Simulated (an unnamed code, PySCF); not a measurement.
C2H4 (SMILES C=C) and C2H2 (SMILES C#C) are pulled apart as rigid monomers along the line of their centres of mass, from the B3LYP-D3(BJ)/def2-TZVP minimum. Starting geometry (charge 0, multiplicity 1):
```xyz
10

C     -0.38781    -0.56420    -0.41900
C      0.34346     0.54122    -0.43295
H      0.06642    -1.54772    -0.42256
H     -1.47053    -0.53077    -0.40563
H     -0.11075     1.52474    -0.43176
H      1.42618     0.50773    -0.44874
C      0.02562     0.01261     3.34210
C      0.04094     0.02087     4.53948
H      0.01305     0.00394     2.27685
H      0.05352     0.02958     5.60192
```

Interaction energies with rigid monomers; basis-set methods are counterpoise corrected unless marked otherwise.

Frozen-core correlation. Rows in 3-21G, 6-31G* carry no dispersion term and start afresh at each structure (6-31G* with six Cartesian d functions). MP2/6-31G* freezes PySCF's default core.

Codes used: unnamed code; PySCF for 3-21G rows, 6-31G* rows, the dispersion terms.

```json
[
 {"C2···H9 (Å)": "2.51", "r2SCAN-D4/def2-TZVPPD (kcal/mol)": "-1.03", "B3LYP/3-21G (no counterpoise) (kcal/mol)": "-2.18", "MP2/6-31G* (no counterpoise) (kcal/mol)": "-1.64", "MP2/aug-cc-pVDZ (kcal/mol)": "-0.70", "SCS-MP2/aug-cc-pVDZ (kcal/mol)": "-0.17"},
 {"C2···H9 (Å)": "2.78", "r2SCAN-D4/def2-TZVPPD (kcal/mol)": "-1.45", "B3LYP/3-21G (no counterpoise) (kcal/mol)": "-2.29", "MP2/6-31G* (no counterpoise) (kcal/mol)": "-2.13", "MP2/aug-cc-pVDZ (kcal/mol)": "-1.33", "SCS-MP2/aug-cc-pVDZ (kcal/mol)": "-0.98"},
 {"C2···H9 (Å)": "3.19", "r2SCAN-D4/def2-TZVPPD (kcal/mol)": "-1.20", "B3LYP/3-21G (no counterpoise) (kcal/mol)": "-1.85", "MP2/6-31G* (no counterpoise) (kcal/mol)": "-1.80", "MP2/aug-cc-pVDZ (kcal/mol)": "-1.22", "SCS-MP2/aug-cc-pVDZ (kcal/mol)": "-1.03"},
 {"C2···H9 (Å)": "3.87", "r2SCAN-D4/def2-TZVPPD (kcal/mol)": "-0.64", "B3LYP/3-21G (no counterpoise) (kcal/mol)": "-0.79", "MP2/6-31G* (no counterpoise) (kcal/mol)": "-0.90", "MP2/aug-cc-pVDZ (kcal/mol)": "…", "SCS-MP2/aug-cc-pVDZ (kcal/mol)": "-0.60"},
 {"C2···H9 (Å)": "4.97", "r2SCAN-D4/def2-TZVPPD (kcal/mol)": "-0.23", "B3LYP/3-21G (no counterpoise) (kcal/mol)": "…", "MP2/6-31G* (no counterpoise) (kcal/mol)": "-0.19", "MP2/aug-cc-pVDZ (kcal/mol)": "-0.24", "SCS-MP2/aug-cc-pVDZ (kcal/mol)": "-0.22"}
]
```

### Question
Fill in the missing entries.

### Answer

- 4.97, B3LYP/3-21G (no counterpoise) (kcal/mol): -0.16
- 3.87, MP2/aug-cc-pVDZ (kcal/mol): -0.68
